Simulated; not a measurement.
in.yaml

```yaml
crystal:
  periodic: [false, false, false]
  atoms:
    - {symbol: Al, position_ang: [0.000000, 0.000000, 0.000000]}
    - {symbol: O, position_ang: [0.000000, 0.000000, -1.645900]}
    - {symbol: O, position_ang: [0.000000, 0.000000, 1.645900]}
basis:
  gaussian: {orbitals: cc-pVDZ}
total_charge: 1
magnetization: {spin_polarized: true, initial_magnetization: 0}
hamiltonian: {xc: {name: PBE}}
output: {orbitals: {seedname: orbitals}}
```

```sh
$ dft run in.yaml --threads 1 --pin off --events-out ev --progress --plain --max-ram 2393MiB
```

Output:

```
523 factors; their error is unknown
mean field evaluation 1: about -10652.4900 eV, gradient 6.3e1 eV
mean field evaluation 2: about -10564.0012 eV, gradient 1.4e2 eV
mean field evaluation 4: about -10668.9082 eV, gradient 6.4e0 eV
mean field evaluation 8: about -10668.9081 eV, gradient 6.4e0 eV
mean field evaluation 16: about -10669.2627 eV, gradient 1.5e0 eV
mean field evaluation 32: about -10670.3665 eV, gradient 1.8e-5 eV
mean field evaluation 64: about -10670.2892 eV, gradient 1.5e-4 eV
mean field evaluation 96: about -10669.0293 eV, gradient 1.0e-1 eV
mean field evaluation 128: about -10669.6443 eV, gradient 1.6e-5 eV
mean field evaluation 160: about -10668.5382 eV, gradient 1.2e0 eV
mean field evaluation 192: about -10670.3645 eV, gradient 2.1e-1 eV
mean field -10670.36653136 eV, -392.1287373935 hartree, gradient 3.7e-6 eV, S^2 1.004275; 22 other end points of the search recorded, 0 dependent functions left out
reference -10670.36657047 eV, -392.1287388304 hartree; 14, 14 occupied and 32, 32 virtual orbitals, 523 factors
Total energy: -10670.36657047 eV, -392.1287388304 hartree
```

Ran on 1 thread of Arm Neoverse V1, shared host: 16 s wall, 0.1 GiB peak host memory.
